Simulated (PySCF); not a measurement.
**Structure from 2D NMR**

Compound of formula C4H4O2. Correlations simulated from computed shifts and couplings:

HSQC (one-bond C–H):
```csv
δH,δC,"1J(C,H) (Hz)"
3.92,54.0,152
2.20,82.0,271
```

HMBC (two and three bonds, |J| ≥ 2.5 Hz):
```csv
δH,δC [abs. J in Hz]
3.92,159.9 [4.8]
2.20,"159.9 [5.1], 79.6 [51.7]"
```

Carbons without hydrogens: δ 159.9, 79.6.

No relativistic terms, no solvent, rapidly exchanging positions averaged, single conformer. NMR shieldings at PBE0/pcSseg-1/GIAO; spin–spin couplings from B3LYP/pcJ-1 (without the spin–dipole term); geometry from GFN2-xTB; PySCF.

Referencing at the same level of theory: 1H (σ = 31.72 ppm), 13C (σ = 186.93 ppm) vs TMS.

Exchangeable hydrogens are left out of these lists, and C,H couplings along chains are those of one rotamer, so weak HMBC peaks may be missing or extra.

Problem. Which molecule is this?

Solution. `InChI=1S/C4H4O2/c1-3-4(5)6-2/h1H,2H3`.

Atom-mapped SMILES (the numbers label the heavy atoms): `[CH:1]#[C:2][C:3](=[O:4])[O:5][CH3:6]`; H(Xn) means a hydrogen on atom n.

1. δC 159.9 is C3, an ester carbonyl carbon.
2. δC 82.0 is C1, a terminal alkyne carbon (δH 2.20).
3. δC 79.6 is C2, an alkyne carbon.
4. δC 54.0 is C6, a methyl carbon bonded to O (δH 3.92).
5. HMBC from δH 3.92 reaches the proton-free carbon C3.
6. HMBC from δH 2.20 reaches the proton-free carbons C3, C2.

This is the structure that produced the data.

Shifts are as computed. Against solution values, carbons near 30 ppm lie about +3 ppm off and those near 130 ppm about +5 ppm. Of 1211 compounds with measured shifts, 218 miss one by over three times the rms of a fit or turn the order of signals round; such compounds aren't used in these exercises.

Wall time of the runs with 10 atoms in the input: PBE0/pcSseg-1 NMR shielding, 7.7 s; B3LYP/pcJ-1 indirect spin-spin coupling, 18 s. They ran on one thread (processor not recorded). The times give a sense of scale, and aren't a controlled comparison.
